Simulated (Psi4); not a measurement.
**wB97X-D/6-31G(d) (spherical functions, sweep point 6) run of AlBH6 (H2Al(BH4))**

Aim: the vertical electron affinity of AlBH6 (H2Al(BH4)) at wB97X-D/6-31G* (spherical functions, sweep point 6), from 2 runs. The job is set up through a Python script.

The results are computed with Psi4 1.11.

## 1. The system as given

AlBH6 has 8 atoms, charge 0, and is taken as a singlet. Geometry: a GFN2-xTB relaxation, a rough one for these elements and not checked as a minimum.

Some angles: Al1–B3–H2 52.2°, Al1–B3–H4 52.4°, Al1–B3–H7 119.0°, Al1–B3–H8 121.0°, B3–Al1–H5 123.7°, B3–Al1–H6 122.9°, H2–B3–H4 104.6°, H2–B3–H7 107.7°, H2–B3–H8 107.8°, H4–B3–H7 107.8°.

## 2. The energy at wB97X-D/6-31G(d) (spherical functions, sweep point 6)

Input file job.py:

```python
import psi4

psi4.set_memory(1600000000)
psi4.set_num_threads(1)
psi4.core.set_output_file('run.log', False)

m = psi4.geometry("""
0 1
Al    -0.872330    -0.514150    -0.478720
H      0.096830     0.945450    -0.494590
B      0.854410     0.502140     0.466870
H      0.387400    -0.681460     0.733140
H     -0.754240    -1.432160    -1.724810
H     -2.325190    -0.376490     0.049730
H      0.669960     1.182470     1.410950
H      1.943150     0.374200     0.037420
symmetry c1
""")

psi4.set_options({
    'basis': '6-31G*',
    'reference': 'rks',
    'puream': True,
    'scf_type': 'pk',
    'dft_radial_points': 99,
    'dft_spherical_points': 590,
})

e_tot, wfn = psi4.energy("WB97X-D", molecule=m, return_wfn=True)
print(f'total energy {e_tot:.8f} hartree = {e_tot * 27.211386:.5f} eV')
```

Started as:

```console
python job.py
```

run.log, cut to the lines that bear on the results:

```text
[...]
  Running in c1 symmetry.
[...]
  Nuclear repulsion =   50.055727267243114
[...]
  Multiplicity = 1
[...]
  Nalpha       = 12
  Nbeta        = 12
[...]
    Number of basis functions: 44
[...]
   @RKS iter   1:  -270.79472350764775   -6.56124e-01   5.12989e-03 ADIIS/DIIS
[...]
   @RKS iter   7:  -270.83127347227293   -3.77202e-09   1.88813e-07 DIIS
[...]
    Orbital Energies [Eh]
    ---------------------
    Doubly Occupied:
       1A    -56.205884     2A     -6.838530     3A     -4.272327
       4A     -2.814655     5A     -2.809800     6A     -2.807583
       7A     -0.691206     8A     -0.507444     9A     -0.469196
      10A     -0.434540    11A     -0.434194    12A     -0.388950
[...]
  @RKS Final Energy:  -270.83127347227293
   => Energetics <=
    Nuclear Repulsion Energy =             50.0557272672431139
    One-Electron Energy =                -472.4498364176604355
    Two-Electron Energy =                 169.1249005798895837
    DFT Exchange-Correlation Energy =     -17.5597492633203309
    Empirical Dispersion Energy =          -0.0023156384248607
    VV10 Nonlocal Energy =                  0.0000000000000000
    Total Energy =                       -270.8312734722729260
[...]
 Multipole Moments:
 ------------------------------------------------------------------------------------
     Multipole            Electronic (a.u.)      Nuclear  (a.u.)        Total (a.u.)
 ------------------------------------------------------------------------------------
 L = 1.  Multiply by 2.5417464519 to convert [e a0] to [Debye]
 Dipole X            :         -1.4016027            1.2107080           -0.1908947
 Dipole Y            :         -0.8335063            0.7175640           -0.1159424
 Dipole Z            :         -0.7814168            0.6699384           -0.1114784
 Magnitude           :                                                    0.2496214
[...]
```

Standard output:

```text
total energy -270.83127347 hartree = -7369.69432 eV
```

It took 4.8 s on 1 thread of AMD EPYC 9B45 (Zen 5), shared host; peak memory 0.78 GiB.

## 3. The doublet anion at the same level

Input file run.py:

```python
import psi4

psi4.set_memory('1600 MB')
psi4.set_num_threads(1)
psi4.set_output_file('output.dat', False)

mol = psi4.geometry("""
-1 2
Al    -0.872330    -0.514150    -0.478720
H      0.096830     0.945450    -0.494590
B      0.854410     0.502140     0.466870
H      0.387400    -0.681460     0.733140
H     -0.754240    -1.432160    -1.724810
H     -2.325190    -0.376490     0.049730
H      0.669960     1.182470     1.410950
H      1.943150     0.374200     0.037420
symmetry c1
""")

options = {'reference': 'uks', 'puream': True, 'scf_type': 'pk', 'dft_radial_points': 99, 'dft_spherical_points': 590, 'maxiter': 150}
psi4.set_options(options)

energy_value = psi4.energy('wb97x-d/6-31G*')
print('E =', round(energy_value, 9))
```

Started as:

```console
python run.py
```

output.dat, cut to the lines that bear on the results:

```text
[...]
  Running in c1 symmetry.
[...]
  Nuclear repulsion =   50.055727267243114
[...]
  Multiplicity = 2
[...]
  Nalpha       = 13
  Nbeta        = 12
[...]
    Number of basis functions: 44
[...]
   @UKS iter   1:  -270.72493502135143   -5.86336e-01   7.07584e-03 ADIIS/DIIS
[...]
   @UKS iter   9:  -270.80786183857748   -6.92768e-09   2.70849e-07 DIIS
[...]
   @S^2 Observed:                7.541139090E-01
[...]
    Orbital Energies [Eh]
    ---------------------
    Alpha Occupied:
       1A    -55.961820     2A     -6.631114     3A     -4.030948
       4A     -2.571324     5A     -2.569850     6A     -2.567803
       7A     -0.488456     8A     -0.310001     9A     -0.269719
      10A     -0.246990    11A     -0.232841    12A     -0.179881
      13A      0.030359
    Alpha Virtual:
      14A      0.262250    15A      0.295225    16A      0.304423
      17A      0.343884    18A      0.373620    19A      0.375539
      20A      0.379593    21A      0.485171    22A      0.489142
      23A      0.522307    24A      0.543948    25A      0.657062
[...]
  @UKS Final Energy:  -270.80786183857748
   => Energetics <=
    Nuclear Repulsion Energy =             50.0557272672431139
    One-Electron Energy =                -477.6651941529161149
    Two-Electron Energy =                 174.4508370512277509
    DFT Exchange-Correlation Energy =     -17.6469163657073480
    Empirical Dispersion Energy =          -0.0023156384248607
    VV10 Nonlocal Energy =                  0.0000000000000000
    Total Energy =                       -270.8078618385774803
[...]
 Multipole Moments:
 ------------------------------------------------------------------------------------
     Multipole            Electronic (a.u.)      Nuclear  (a.u.)        Total (a.u.)
 ------------------------------------------------------------------------------------
 L = 1.  Multiply by 2.5417464519 to convert [e a0] to [Debye]
 Dipole X            :         -0.7156414            1.2107080            0.4950666
 Dipole Y            :         -0.4352895            0.7175640            0.2822744
 Dipole Z            :         -0.4059994            0.6699384            0.2639390
 Magnitude           :                                                    0.6280395
[...]
```

Standard output:

```text
E = -270.807861839
```

It took 8.1 s on 1 thread of AMD EPYC 9B45 (Zen 5), shared host; peak memory 0.78 GiB.

## 4. Results

Level: wB97X-D/6-31G* (spherical functions, sweep point 6).

| quantity | value |
| --- | --- |
| singlet AlBH6: total energy | -270.83127 Eh |
| singlet AlBH6: dipole moment | 0.63 D |
| singlet AlBH6: HOMO energy | -10.58 eV |
| singlet AlBH6: LUMO energy | 0.52 eV |
| singlet AlBH6: HOMO–LUMO gap | 11.11 eV |
| singlet AlBH6: dispersion energy | -6.08 kJ/mol |
| doublet anion: total energy | -270.80786 Eh |
| doublet anion: HOMO energy (highest over α and β) | 0.83 eV |
| doublet anion: LUMO energy (lowest over α and β) | 5.93 eV |
| doublet anion: dispersion energy | -6.08 kJ/mol |
| doublet anion: ⟨S²⟩ | 0.754 |
| vertical electron affinity (to the doublet anion) | -0.637 eV |

**Reading.** The anion lies 0.64 eV (61.5 kJ/mol) above the neutral: the electron isn't bound at this level, and such a value depends on the basis. Without diffuse functions anions come out too high. The HOMO (doublet anion) lies at positive energy, 0.83 eV; only total energies tell whether the electron is bound.
